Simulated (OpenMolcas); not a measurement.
**SF2 (SMILES FSF): a chain of runs**

Wanted: the energy (HF/ANO-S-MB), then the vertical excitations (CASSCF(4,4)/ANO-S-VDZP), then the excited states (CASPT2(4,4)/ANO-S-VDZP) of SF2. 

The calculation is run with OpenMolcas 26.06.

### 1 The system as given

The species is SF2 (3 atoms), meant as a singlet with charge 0. As SMILES, `FSF`. The shape is that of a PBE0-D4/def2-TZVP optimisation.

Bond lengths: F1–S2 1.590 Å, S2–F3 1.590 Å. Angles: F1–S2–F3 98.6°.

### 2 A single-point energy at HF/ANO-S-MB (run 1)

The input, input.xyz:

```xyz
3

F      0.440140     1.116450     0.365400
S     -0.601990     0.126530    -0.315250
F      0.161840    -1.242970    -0.050150
```

The input, step1.inp:

```
&GATEWAY
 Coord=input.xyz
 Basis=ANO-S-MB
 Group=NoSym

&SEWARD

&SCF
 PrOrbitals=0
```

On the command line:

```
$ export MOLCAS_MEM=1860
$ pymolcas step1.inp > step1.log
```

Output, shortened:

```text
--- Start Module: gateway ---
[...]
--- Stop Module: gateway /rc=_RC_ALL_IS_WELL_ ---
--- Start Module: seward ---
[...]
      Basis functions           19
--- Stop Module: seward /rc=_RC_ALL_IS_WELL_ ---
[...]
--- Start Module: scf ---
[...]
       Convergence after   9 Iterations
[...]
::    Total SCF energy                               -596.1559705642
[...]
      Total spin, S                                     0.0000000000
[...]
      Total electronic charge=   34.000000
      Total            charge=   -0.000000
[...]
      Dipole Moment (debye):
      Origin of the operator (angstrom)=   -0.1116    0.0235   -0.0585
                   X= -1.3123E+00               Y=  2.7581E-01               Z= -6.8721E-01           Total=  1.5068E+00
      Quadrupole Moment (debye*angstrom):
[...]
--- Stop Module: scf /rc=_RC_ALL_IS_WELL_ ---
[...]
```

Run time: 2.8 s. Hardware: 1 thread of Arm Neoverse N1, shared host; peak memory 0.37 GiB.

### 3 The excited states at CASSCF(4,4)/ANO-S-VDZP (RICD fitting, 3 states averaged) (run 2)

input.xyz is that of step 2.

The input, step2.input:

```
&GATEWAY
  Coord=input.xyz
  Basis=ANO-S-MB
  Group=NoSym

&SEWARD

&RASSCF
  FileOrb=$CurrDir/step1.ScfOrb
  Spin=1
  Nactel=4 0 0
  Inactive=15
  Ras2=4
  CIRoot=3 3 1
  OrbListing=Nothing
>>> COPY $Project.RunFile RUNFIL1
>>> COPY $Project.RasOrb INPORB

&GATEWAY
  Coord=input.xyz
  Basis=ANO-S-VDZP
  Group=NoSym
  RICD

&SEWARD
>>> COPY $Project.RunFile RUNFIL2

&EXPBAS

&RASSCF
  FileOrb=$Project.ExpOrb
  Spin=1
  Nactel=4 0 0
  Inactive=15
  Ras2=4
  CIRoot=3 3 1
  OrbListing=Nothing
```

On the command line:

```
$ export MOLCAS_MEM=1860
$ pymolcas step2.input > step2.log
```

Output, shortened:

```text
--- Start Module: gateway ---
[...]
--- Stop Module: gateway /rc=_RC_ALL_IS_WELL_ ---
[...]
      Basis functions           19
[...]
      Number of active orbitals                  4
[...]
      Spin quantum number                      0.0
[...]
      Active orbitals                            4
[...]
      Number of CSFs                            20
[...]
      Number of root(s) required                 3
[...]
      Convergence after 25 iterations
[...]
      printout of CI-coefficients larger than  0.05 for root  1
      energy=    -596.181453
      conf/sym  1111     Coeff  Weight
             1  2200  -0.98554 0.97128
             5  u20d   0.05963 0.00356
            14  0202   0.15060 0.02268
[...]
      Natural orbitals and occupation numbers for root  1
      sym 1:   1.953455   1.995198   0.003216   0.048130
      Natural orbitals and occupation numbers for root  2
      sym 1:   1.958032   1.000000   0.995399   0.046569
      Natural orbitals and occupation numbers for root  3
      sym 1:   1.966589   1.000000   0.033845   0.999565
      ************************************************************************************************************************
      *                                                    Final results                                                     *
[...]
::    RASSCF root number  1 Total energy:   -596.18145298
::    RASSCF root number  2 Total energy:   -595.96823398
::    RASSCF root number  3 Total energy:   -595.93566995
[...]
      Basis functions           46
[...]
--- Start Module: expbas ---
[...]
      Convergence after 22 iterations
[...]
      Natural orbitals and occupation numbers for root  1
      sym 1:   1.977738   1.988564   0.020330   0.013368
      Natural orbitals and occupation numbers for root  2
      sym 1:   1.987196   1.000000   1.000000   0.012804
      Natural orbitals and occupation numbers for root  3
      sym 1:   1.980574   1.000000   0.019427   0.999999
      ************************************************************************************************************************
      *                                                    Final results                                                     *
[...]
::    RASSCF root number  1 Total energy:   -596.39875796
::    RASSCF root number  2 Total energy:   -596.24425079
::    RASSCF root number  3 Total energy:   -596.17462722
[...]
      Total electronic charge=   34.000000
      Total            charge=   -0.000000
[...]
```

Run time: 11 s. Hardware: 1 thread of Arm Neoverse N1, shared host; peak memory 0.37 GiB.

The roots found:

```tsv
excited state	energy (eV)
1	4.204
2	6.099
```

### 4 The vertical excitations at CASPT2(4,4)/ANO-S-VDZP (RICD fitting, ipea shift 0.25 Eh, pt2 variant MS, 3 states averaged) (run 3)

input.xyz is that of step 3.

The input, step3.input:

```
&gateway
coord = input.xyz
basis = ANO-S-VDZP
group = NoSym
ricd
&seward
&rasscf
fileorb = $CurrDir/step2.RasOrb
spin = 1
nactel = 4 0 0
inactive = 15
ras2 = 4
ciroot = 3 3 1
orblisting = Nothing
&caspt2
multistate = all
imaginary = 0.2
&rassi
nrofjobiphs = 1 all
iphnames
JOBMIX
ejob
```

On the command line:

```
$ export MOLCAS_MEM=1860
$ pymolcas step3.input > step3.log
```

Output, shortened:

```text
--- Start Module: gateway ---
[...]
--- Stop Module: gateway /rc=_RC_ALL_IS_WELL_ ---
[...]
      Basis functions           46
[...]
      Number of active orbitals                  4
[...]
      Spin quantum number                      0.0
[...]
      Active orbitals                            4
[...]
      Number of CSFs                            20
[...]
      Number of root(s) required                 3
[...]
      Convergence after  4 iterations
[...]
      printout of CI-coefficients larger than  0.05 for root  1
      energy=    -596.398758
      conf/sym  1111     Coeff  Weight
             1  2200  -0.99119 0.98246
             8  2002   0.06957 0.00484
            12  0220   0.09637 0.00929
[...]
      Natural orbitals and occupation numbers for root  1
      sym 1:   1.977738   1.988564   0.020330   0.013368
      Natural orbitals and occupation numbers for root  2
      sym 1:   1.987196   1.000000   1.000000   0.012804
      Natural orbitals and occupation numbers for root  3
      sym 1:   1.980574   1.000000   0.019427   0.999999
      ************************************************************************************************************************
      *                                                    Final results                                                     *
[...]
::    RASSCF root number  1 Total energy:   -596.39875796
::    RASSCF root number  2 Total energy:   -596.24425079
[...]
      Total electronic charge=   34.000000
      Total            charge=   -0.000000
[...]
      Dipole Moment (debye):
      Origin of the operator (angstrom)=   -0.1116    0.0235   -0.0585
                   X= -2.4471E+00               Y=  5.1431E-01               Z= -1.2815E+00           Total=  2.8098E+00
      Quadrupole Moment (debye*angstrom):
[...]
--- Start Module: caspt2 ---
[...]
::    MS-CASPT2 Root  3     Total energy:   -596.72930701
[...]
--- Start Module: rassi ---
[...]
::    RASSI State    1     Total energy:    -596.91834253951902
::    RASSI State    2     Total energy:    -596.78985375519983
::    RASSI State    3     Total energy:    -596.72930700633970
[...]
  SPIN-FREE ENERGIES:
  (Shifted by EMIN (a.u.) =       -596.9183425395)
 SF State       Relative EMIN(au)   Rel lowest level(eV)    D:o, cm**(-1)
     1             0.0000000000        0.0000000000              0.0000
     2             0.1284887843        3.4963579384          28200.0286
     3             0.1890355332        5.1439189076          41488.5040
[...]
```

It took 6.3 s on 1 thread of Arm Neoverse N1, shared host; peak memory 0.083 GiB.

The roots found:

```tsv
excited state	energy (eV)	strength
1	3.496	0.0000
2	5.144	0.0250
```

### 5 Results

| quantity | value |
| --- | --- |
| run 1, HF/ANO-S-MB: total energy | -596.15597 Eh |
| run 1, HF/ANO-S-MB: dipole moment | 1.51 D |
| run 1, HF/ANO-S-MB: HOMO energy | -12.18 eV |
| run 1, HF/ANO-S-MB: LUMO energy | 3.34 eV |
| run 1, HF/ANO-S-MB: HOMO–LUMO gap | 15.52 eV |
| run 2, CASSCF(4,4)/ANO-S-VDZP: energy of the lowest of 3 roots | -596.39876 Eh |
| run 2, CASSCF(4,4)/ANO-S-VDZP: dipole moment (CASSCF density) | 1.67 D |
| run 2, CASSCF(4,4)/ANO-S-VDZP: lowest excitation energy within this active space | 4.20 eV |
| run 3, CASPT2(4,4)/ANO-S-VDZP: energy of the lowest of 3 roots | -596.91834 Eh |
| run 3, CASPT2(4,4)/ANO-S-VDZP: dipole moment (CASSCF density) | 1.67 D |
| run 3, CASPT2(4,4)/ANO-S-VDZP: lowest excitation energy within this active space | 3.50 eV |

**Reading.** Mulliken charges (run 1, HF/ANO-S-MB) run from -0.39 on F1 to +0.78 on S2; they depend strongly on the basis. The brightest of the 2 transitions from the ground state lies at 5.14 eV (241 nm, f = 0.025); the lowest, at 3.50 eV, has f = 0.000.
